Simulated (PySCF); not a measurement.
Compound: C5H7N.
Numbering: `[H]/[N:6]=[CH:5]/[C:3](=[C:2]=[CH2:1])[CH3:4]` (hydrogens: H7, H8 on C1; H9, H10, H11 on C4; H12 on C5; H13 on N6)

Theory: PySCF, PBE0-D3(BJ)/def2-SVP geometry optimisation, gas phase.

Q: List the bond lengths, angles and torsions at this level.

A: 
```json
{"bond": "C1=C2", "length (Å)": "1.306", "order": "double"}
{"bond": "C2=C3", "length (Å)": "1.321", "order": "double"}
{"bond": "C3–C4", "length (Å)": "1.501", "order": "single"}
{"bond": "C3–C5", "length (Å)": "1.473", "order": "single"}
{"bond": "C5=N6", "length (Å)": "1.272", "order": "double"}
{"bond": "C1–H7, C1–H8", "length (Å)": "1.096", "order": "single"}
{"bond": "C4–H9, C4–H10, C4–H11", "length (Å)": "1.099", "order": "single"}
{"bond": "C5–H12", "length (Å)": "1.106", "order": "single"}
{"bond": "N6–H13", "length (Å)": "1.023", "order": "single"}
```

Bonds in one row agree within 0.01 Å and their mean is given. Orders are formal, as drawn. A selection of angles:
```json
{"angle": "C2–C1–H7", "degrees": "121.3"}
{"angle": "H7–C1–H8", "degrees": "117.4"}
{"angle": "C1–C2–C3", "degrees": "179.5"}
{"angle": "C2–C3–C4", "degrees": "123.5"}
{"angle": "C2–C3–C5", "degrees": "118.6"}
{"angle": "C4–C3–C5", "degrees": "117.9"}
{"angle": "C3–C4–H9", "degrees": "109.9"}
{"angle": "C3–C4–H11", "degrees": "111.5"}
{"angle": "H9–C4–H10", "degrees": "106.4"}
{"angle": "H9–C4–H11", "degrees": "109.5"}
{"angle": "C3–C5–N6", "degrees": "120.8"}
{"angle": "C3–C5–H12", "degrees": "115.1"}
{"angle": "N6–C5–H12", "degrees": "124.1"}
{"angle": "C5–N6–H13", "degrees": "110.4"}
```

Dihedral angles: C2–C3–C5–N6 180° (antiperiplanar); H13–N6–C5–C3 180° (antiperiplanar).

Of the pairs four or more bonds apart, N6···H9 is among the closest relative to their van der Waals radii: 2.79 Å, 102 % of the sum of Bondi's values. The C–C distances run from 1.306 Å (C1=C2, drawn double) to 1.501 Å (C3–C4, drawn single), a spread of 0.195 Å. The 6 heavy atoms lie in one plane (0.001 Å rms).

Point group: Cs (every atom within 0.08 Å of its image). No frequency check. The numbers are those of one conformer.

Time and hardware: the PBE0-D3(BJ)/def2-SVP geometry optimisation behind this (13 atoms in its input) took 18 s (wall time) on one thread of Arm Neoverse V1, with a peak memory of 0.54 GiB. The host was shared, so the time is rough.
